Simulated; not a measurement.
Input (PBE/def2-TZVPD):

Input:
```yaml
crystal:
  periodic: [false, false, false]
  atoms:
    - {symbol: O, position_ang: [1.20658869, 0.36799909, 0.00068002]}
    - {symbol: C, position_ang: [0.00698858, 0.45955660, 0.00422978]}
    - {symbol: H, position_ang: [-0.47792835, 1.45963378, 0.01456184]}
    - {symbol: C, position_ang: [-0.93985031, -0.70428260, -0.00438795]}
    - {symbol: H, position_ang: [-0.39648042, -1.64711033, -0.01432287]}
    - {symbol: H, position_ang: [-1.58858758, -0.65218542, 0.87499826]}
    - {symbol: H, position_ang: [-1.59254277, -0.63597468, -0.87972837]}
basis:
  gaussian:
    orbitals: def2-TZVPD
hamiltonian:
  xc: {name: PBE}
total_charge: 1
magnetization: {spin_polarized: true, initial_magnetization: 1}
```

Output:

```
Functional definition: PBE
integrals: 0.04 GiB planned
736 factors; their error is unknown
mean field: 0.54 GiB planned
mean field evaluation 1: about -4160.7727 eV, gradient 5.4e1 eV
mean field evaluation 2: about -4147.2619 eV, gradient 7.6e1 eV
mean field evaluation 4: about -4172.3716 eV, gradient 7.5e0 eV
mean field evaluation 8: about -4172.6030 eV, gradient 2.5e-1 eV
mean field evaluation 16: about -4172.5748 eV, gradient 6.6e-4 eV
mean field -4172.57478178 eV, -153.3392949575 hartree, gradient 9.3e-6 eV, S^2 0.754074; 0 other end points of the search recorded, 0 dependent functions left out
reference -4172.57481757 eV, -153.3392962729 hartree; 12, 11 occupied and 138, 139 virtual orbitals, 736 factors
Total energy: -4172.57481757 eV, -153.3392962729 hartree
```

This state (charge 1, doublet) is run at the relaxed geometry of the species with charge 0 and multiplicity 1.
